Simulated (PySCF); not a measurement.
Isomers of C5H10O. Computed with PBE0-D3(BJ)/def2-SVP geometry optimisation, gas phase in PySCF. Energies are electronic, without zero-point or thermal terms, for one conformer each. No frequencies were run at this level. Point groups hold within 0.08 Å.

Question: Rank from lowest to highest electronic energy at this level (kJ/mol).
A. `[CH2:1]=[CH:2][O:3][CH:4]([CH3:5])[CH3:6]` with C1–C2–O3–C4 1°, C2–O3–C4–C5 -158° (vinyl isopropyl ether)
B. `[CH3:1][C:2]1([CH2:3][OH:4])[CH2:5][CH2:6]1` with C1–C2–C3–O4 60°, C2–C3–O4–H 54°
C. `[CH2:1]1[CH2:2][CH2:3][O:4][CH2:5][CH2:6]1` with C6–C1–C2–C3 51°, C1–C2–C3–O4 -56°, C2–C3–O4–C5 60°, C3–O4–C5–C6 -60°
D. `[CH3:1][CH:2]([CH3:3])[C@H:4]1[CH2:5][O:6]1` with C1–C2–C4–C5 94°

Answer: C (0.0), B (74.0), A (77.0), D (96.0).

As drawn, the highest has a three-membered ring, which the lowest lacks. Neighbours about 10 kJ/mol apart or less (CC1(CO)CC1 and C=COC(C)C) can change places with a better method, another conformer or zero-point energy.

```csv
SMILES,E (Eh),E rel (kJ/mol),dipole (D),point group,"A, B, C (MHz)"
C1CCOCC1,-271.26682,0.0,1.38,Cs,"4712, 4538, 2620"
CC1(CO)CC1,-271.23861,74.0,1.51,C1,"5322, 2870, 2406"
C=COC(C)C,-271.23747,77.0,1.02,C1,"6319, 2441, 2040"
CC(C)[C@H]1CO1,-271.23025,96.0,1.83,C1,"6036, 2667, 2040"
```

Timing: 4 timed runs behind this (PBE0-D3(BJ)/def2-SVP geometry optimisation; inputs of 16 atoms) needed 28 to 58 s of wall time each, on one thread of Arm Neoverse V2 (where recorded). Some hosts were shared with other jobs, which can slow a run.
